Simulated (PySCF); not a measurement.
**Structure elucidation problem**

An unknown has the formula C6H6N2. Its calculated NMR data are:

¹H NMR (400 MHz, computed): δ 7.23 (br s, 2H), 6.69 (m, 2H), 6.16 (m, 2H).

¹³C{¹H} NMR (computed): δ 132.2 (C), 121.0 (CH), 94.2 (CH).

Fast rotation and ring inversion assumed for equivalent nuclei, no solvent, non-relativistic, one computed conformer. GFN2-xTB structure; σ from GIAO-PBE0/pcSseg-1; PySCF.

Scale: ¹H (31.72 ppm), ¹³C (186.93 ppm) against TMS (reference shieldings calculated alike).

Question: Which of these isomers gave the spectra?
A. CCC=C(C#N)C#N
B. C=Nc1ccccn1
C. c1cc2[nH]ccc2[nH]1
D. C/C(=C/C#N)CC#N
E. C=NCC#CCC#N

Answer: C. 

1. Rings plus π bonds: 5 (2 rings in the answer).
2. 3 carbon signals for 6 carbons: some carbons are equivalent by symmetry or fast rotation.
3. Carbon types of the structure: 2 × C, 4 × CH, leaving 2 H on heteroatoms.
4. δC 132.2: ring-fusion aromatic carbon.
5. δC 121.0: aromatic CH next to a ring nitrogen.
6. δC 94.2: aromatic CH.
7. δH 7.23: hydrogen on a pyrrole-type ring nitrogen; exchangeable; this is the value without hydrogen bonding to other molecules.
8. δH 6.16: hydrogen on an aromatic CH; it sits in the deshielding region of the aromatic ring current.

The others: CCC=C(C#N)C#N would give 6 carbon signals, not 3; C/C(=C/C#N)CC#N would give 6 carbon signals, not 3; C=NCC#CCC#N would give 6 carbon signals, not 3; C=Nc1ccccn1 would give 6 carbon signals, not 3.

OH/NH shifts are gas-phase values; hydrogen bonding in solution moves them, usually downfield. Shifts are as computed. Against solution values, carbons near 30 ppm lie about +3 ppm off and those near 130 ppm about +5 ppm. Of 1211 compounds with measured shifts, 218 miss one by over three times the rms of a fit or turn the order of signals round; such compounds aren't used in these exercises. Multiplicities follow the n + 1 count of equivalent neighbours, as no J values were calculated; m marks all less simple cases, F and P coupling included.

Timing: 5 timed runs behind this (PBE0/pcSseg-1 NMR shielding; inputs of 14 atoms) needed 18 to 45 s of wall time each (median 24 s), on one thread of various Arm Neoverse and Intel Xeon processors (where recorded). Some hosts were shared with other jobs, which can slow a run.
